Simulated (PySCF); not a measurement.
# AlS₂⁻: relaxation and vibrations of the singlet

Aim: relax AlS₂⁻ as a singlet from a hand-made bent geometry, check by its vibrations whether the end is a minimum, and collect its spectrum and constants.

Method: PBE0, basis Al def2-TZVPD, S def2-TZVPD, no relativity, density fitting; program: PySCF 2.14.0.

### 1 Starting geometry

3 atoms, charge -1, spin multiplicity 1.

Bond lengths: Al1–S2 2.070 Å, Al1–S3 2.070 Å. Angles: S2–Al1–S3 110.0°.

Z-matrix (Å, degrees; charge -1 multiplicity 1):
```
Al
S  1 2.0700
S  1 2.0700 2 110.00
```

### 2 First SCF at the start

One driver script runs all steps and calls PySCF; scf.py shows how it sets up the SCF of each step. The optimiser is the driver's own. After this first run the driver tries any further starts and a stability analysis.

The input, scf.py:

```python
from pyscf import gto, scf, dft
mol = gto.M(atom='''
Al     0.000000     0.000000     0.000000
S      1.695600     0.000000     1.187300
S     -1.695600     0.000000     1.187300''',
    basis={'Al': 'def2-TZVPD', 'S': 'def2-TZVPD'},
    charge=-1, spin=0)
mf = dft.RKS(mol, xc='PBE0')
mf.grids.atom_grid = (50, 194)
aux = {'Al': 'def2-universal-JKFIT', 'S': 'def2-universal-JKFIT'}
mf = mf.density_fit(auxbasis=aux)
mf.conv_tol = 1e-08
mf.diis_space = 10
mf.max_cycle = 60
mf.init_guess = 'minao'
mf.verbose = 4
mf.kernel()
```

Run with:

```console
$ OMP_NUM_THREADS=2 python axn.py task.json out
```

The log of the run:

```text
init E= -1038.62586272236
  HOMO = -0.286517371844503  LUMO = -0.154319369096683  gap/eV = 3.59729
cycle= 1 E= -1038.3833134709  delta_E= 0.243  |g|= 0.627  |ddm|= 1.83
  HOMO = 0.0694651956143732  LUMO = 0.0792035551294941  gap/eV = 0.26499
cycle= 2 E= -1037.39606436082  delta_E= 0.987  |g|= 1.63  |ddm|= 2.89
  HOMO = -0.0170212784767081  LUMO = 0.0484698058698569  gap/eV = 1.78210
cycle= 3 E= -1038.54952613165  delta_E= -1.15  |g|= 0.125  |ddm|= 2.55
  HOMO = -0.0408411637388397  LUMO = 0.0204622991618137  gap/eV = 1.66815
cycle= 4 E= -1038.55323650033  delta_E= -0.00371  |g|= 0.126  |ddm|= 0.319
  HOMO = -0.0387410704708497  LUMO = 0.0327428943320882  gap/eV = 1.94518
cycle= 5 E= -1038.55877528186  delta_E= -0.00554  |g|= 0.0354  |ddm|= 0.124
  HOMO = -0.0426412248033685  LUMO = 0.0336948604852161  gap/eV = 2.07721
cycle= 6 E= -1038.55921643838  delta_E= -0.000441  |g|= 0.0112  |ddm|= 0.0314
  HOMO = -0.043817746755812  LUMO = 0.0337559782106993  gap/eV = 2.11089
cycle= 7 E= -1038.55925887609  delta_E= -4.24e-05  |g|= 0.00386  |ddm|= 0.0133
  HOMO = -0.0440858079962473  LUMO = 0.0336590769030138  gap/eV = 2.11555
cycle= 8 E= -1038.55926444956  delta_E= -5.57e-06  |g|= 0.000896  |ddm|= 0.00365
  HOMO = -0.04413592001828  LUMO = 0.0336885185705889  gap/eV = 2.11771
cycle= 9 E= -1038.55926482283  delta_E= -3.73e-07  |g|= 7.4e-05  |ddm|= 0.00144
  HOMO = -0.0441303937581913  LUMO = 0.0336898697789039  gap/eV = 2.11760
cycle= 10 E= -1038.55926482865  delta_E= -5.82e-09  |g|= 2.58e-05  |ddm|= 0.000198
  HOMO = -0.0441327404498571  LUMO = 0.0336902664742311  gap/eV = 2.11767
Extra cycle  E= -1038.55926482882  delta_E= -1.71e-10  |g|= 2.44e-05  |ddm|= 5.94e-05
converged SCF energy = -1038.55926482882
```

This step, with its further starts and checks, needed 6.4 s of wall time on 2 threads of Arm Neoverse V2, shared host.

The test of internal stability found no lower closed-shell solution.

### 3 Bent start, singlet: relaxation

The program finds C2v symmetry in the start, which this walk keeps.

Changes to scf.py since step 2:

```diff
@@ -3,3 +3,3 @@
-Al     0.000000     0.000000     0.000000
-S      1.695600     0.000000     1.187300
-S     -1.695600     0.000000     1.187300''',
+Al     0.000000     0.000000    -0.834977
+S      1.695600     0.000000     0.352323
+S     -1.695600     0.000000     0.352323''',
@@ -15 +14,0 @@
-mf.init_guess = 'minao'
```

Steps of the walk:

| step | energy (Eh) | change (kJ/mol) | largest symmetric gradient (Eh/bohr) |
| --- | --- | --- | --- |
| 0 | -1038.559265 | 0.00 | 0.03786 |
| 1 | -1038.588250 | -76.10 | 0.03945 |
| 2 | -1038.611672 | -137.59 | 0.03242 |
| 3 | -1038.620772 | -161.49 | 0.02135 |
| 4 | -1038.625518 | -173.95 | 0.01387 |
| 5 | -1038.627503 | -179.16 | 0.00280 |
| 6 | -1038.627677 | -179.62 | 0.00168 |
| 7 | -1038.627689 | -179.65 | 0.00004 |

The walk took 12 s.

Geometry (Å) and forces (eV/Å) at some steps:

```
step 0
Al   0.000   0.000  -0.835   0.000   0.000   1.947
S    1.696   0.000   0.352   1.514   0.000  -0.973
S   -1.696   0.000   0.352  -1.514   0.000  -0.973
step 1
Al   0.000   0.000  -0.677   0.000   0.000   2.029
S    1.853   0.000   0.273   0.480   0.000  -1.014
S   -1.853   0.000   0.273  -0.480   0.000  -1.014
step 4
Al   0.000   0.000  -0.158   0.000   0.000   0.476
S    2.084   0.000   0.014  -0.714   0.000  -0.238
S   -2.084   0.000   0.014   0.714   0.000  -0.238
step 7
Al   0.000   0.000  -0.044   0.000   0.000   0.002
S    2.054   0.000  -0.043   0.000   0.000  -0.001
S   -2.054   0.000  -0.043   0.000   0.000  -0.001
```

After 7 steps and 179.6 kJ/mol it ends at D∞h: Al–S 2.054 Å (×2); S–Al–S 179.9°.

### 4 Is it a minimum? Harmonic modes

On the finer grid the gradient is checked again; gradients at displacements of ±0.02 bohr then give force constants and infrared intensities.

Changes to scf.py since step 3:

```diff
@@ -3,3 +3,3 @@
-Al     0.000000     0.000000    -0.834977
-S      1.695600     0.000000     0.352323
-S     -1.695600     0.000000     0.352323''',
+Al     0.000000     0.000000    -0.000000
+S      2.054264    -0.000000    -0.000000
+S     -2.054264     0.000000     0.000000''',
@@ -9 +9 @@
-mf.grids.atom_grid = (50, 194)
+mf.grids.atom_grid = (75, 302)
@@ -12 +12 @@
-mf.conv_tol = 1e-08
+mf.conv_tol = 1e-10
```

The driver hands on the density of the step before, so the log starts near convergence.

SCF at the final geometry:

```text
init E= -1038.62771546233
  HOMO = -0.0806347490777648  LUMO = 0.0969634212345198  gap/eV = 4.83269
cycle= 1 E= -1038.62771546232  delta_E= 5.91e-12  |g|= 3.33e-06  |ddm|= 5.55e-06
  HOMO = -0.0806350784710336  LUMO = 0.096963551509937  gap/eV = 4.83270
Extra cycle  E= -1038.62771546232  delta_E= 5e-12  |g|= 5.5e-06  |ddm|= 9.18e-06
converged SCF energy = -1038.62771546232
```

The whole step took 17 s.

Geometry: D∞h; Al–S 2.054 Å (×2); S–Al–S 180.0°.

Modes, for the most abundant isotopes:

```csv
symmetry,ω (cm⁻¹),IR (km/mol),μ (u)
πu,180,38.4,28.29
σg+,430,0.0,31.97
σu+,761,219,28.29
```

No imaginary mode, so this is a minimum.

Properties at this point:

| Item | Value |
| --- | --- |
| Dipole moment about the centre of mass | 0.00 D |
| Highest occupied level | -2.19 eV |
| Lowest empty level | 2.64 eV |
| Rotational constants | 0.06247 cm⁻¹ |
| Zero-point energy | 9.3 kJ/mol |
| Principal polarisabilities | 80.5, 80.5, 129.3 bohr³ |
| Principal traceless quadrupole moments about the centre of mass | -26.29, 13.15, 13.15 D Å |
| Entropy at 298.15 K and 1 bar | 259.1 J/(mol K) |
| Heat capacity Cp at 298.15 K | 53.6 J/(mol K) |
| Enthalpy at 298.15 K above 0 K | 12.76 kJ/mol |
| Rotational symmetry number | 2 |

Populations by atom (charges in e):

| atom | Mulliken | Löwdin | polar tensor | Mayer order to Al1 |
| --- | --- | --- | --- | --- |
| Al1 | 0.26 | -0.66 | 0.80 | – |
| S2,3 | -0.63 | -0.17 | -0.90 | 1.83 |

Mulliken populations on Al1: s 4.85, p 7.41, d 0.40, f 0.07.

### 5 Outcome

```
                            quantity                             value
                             minimum                      singlet, D∞h
                            geometry  Al–S 2.054 Å (×2); S–Al–S 180.0°
                  wavenumbers (cm⁻¹)    180 (πu), 430 (σg+), 761 (σu+)
      dipole moment (centre of mass)                            0.00 D
highest occupied, lowest empty level                    -2.19, 2.64 eV
          polar-tensor charge of Al1                           +0.80 e
                   zero-point energy                        9.3 kJ/mol
                 entropy at 298.15 K                   259.1 J/(mol K)
```

What this shows: From C2v at the start the molecule goes to a D∞h minimum. The strongest infrared band lies at 761 cm⁻¹ (σu+). Only this shape and spin were tried, so other structures or states may lie lower.

The search up to here took 35 s.
